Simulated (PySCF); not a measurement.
Molecule: SMILES FC[C@H](C)N, C$_{3}$H$_{8}$FN.

Bonds (- single, = double, # triple, : aromatic): C1-C2, C2-N3, C2-C4, C4-F5. C1 carries H6, H7, H8; C2 carries H9; N3 carries H10, H11; C4 carries H12, H13. Stereochemistry as in C[C@H](N)CF. H13 is pro-R; H12 is pro-S.

Coordinates of the point at 0° (Å):
```xyz
13

C    -1.066   -0.742   -0.348
C    -0.005    0.000    0.482
N    -0.254    1.422    0.613
C     1.396   -0.227   -0.136
F     2.041    0.952   -0.400
H    -2.047   -0.627    0.110
H    -0.835   -1.803   -0.403
H    -1.106   -0.338   -1.358
H    -0.012   -0.410    1.499
H    -1.185    1.586    0.978
H    -0.173    1.888   -0.284
H     2.045   -0.788    0.542
H     1.323   -0.754   -1.094
```

The dihedral N3–C2–C4–F5 is held at the listed angle and the rest relaxed with GFN2-xTB; couplings at B3LYP/pcJ-1 (spin–dipole term only in couplings to heteroatoms) (PySCF 2.14.0 with density-fitted response routines, gas phase, non-relativistic), for fixed nuclei without averaging.

(1) How do the three-bond couplings across the rotated bond vary?

(2) Fit a Karplus curve A cos²φ + B cos φ + C to ³J(H9,F5).

(3) Fit a Karplus curve A cos²φ + B cos φ + C to ³J(N3,F5).

## Answers

(1) 
```tsv
held angle (°)	H9,F5: φ (°), J (Hz)	N3,F5: φ (°), J (Hz)	C1,F5: φ (°), J (Hz)	H9,H12: φ (°), J (Hz)	H9,H13: φ (°), J (Hz)	C1,H12: φ (°), J (Hz)
0	-116, 5.2	0, -22.3	126, -1.6	3, 10.5	126, 5.2	-115, 4.0
30	-85, -0.9	30, -14.6	156, -0.9	35, 7.9	157, 11.0	-84, 0.2
60	-56, 9.6	60, -2.4	-174, 4.0	63, 3.4	-174, 10.9	-56, 0.8
90	-26, 28.5	90, 1.0	-145, 8.8	92, 0.3	-144, 6.5	-27, 3.4
120	5, 36.9	120, -4.8	-114, 5.4	124, 2.4	-112, 1.1	5, 5.7
150	35, 24.6	150, -9.7	-83, -1.4	155, 8.1	-82, 1.1	36, 5.6
180	64, 4.7	-180, -8.5	-55, 0.9	-177, 11.2	-55, 4.8	63, 3.6
210	94, -0.7	-150, -5.6	-26, 11.2	-148, 9.6	-27, 8.8	92, 0.8
240	125, 10.4	-120, -1.5	6, 19.2	-116, 3.5	6, 10.2	125, 0.3
270	156, 26.1	-90, 0.7	37, 15.4	-85, 0.1	38, 6.1	156, 3.5
300	-176, 28.8	-60, -2.2	65, 4.8	-58, 2.4	65, 1.3	-177, 6.9
330	-147, 19.4	-30, -14.4	95, -0.5	-29, 7.5	94, 0.2	-148, 8.1
```

(2) A = 34.4, B = 2.6, C = -1.2 Hz; rms residual 1.2 Hz. The plain average over the scan is 16.1 Hz.

(3) A = -16.4, B = -4.1, C = 1.2 Hz; rms residual 2.1 Hz. The plain average over the scan is -7.0 Hz.

Time and hardware: 10 timed runs behind this (B3LYP/pcJ-1 indirect spin-spin coupling; inputs of 13 atoms) needed 21 to 59 s of wall time each (median 26 s), on one thread (processor not recorded).
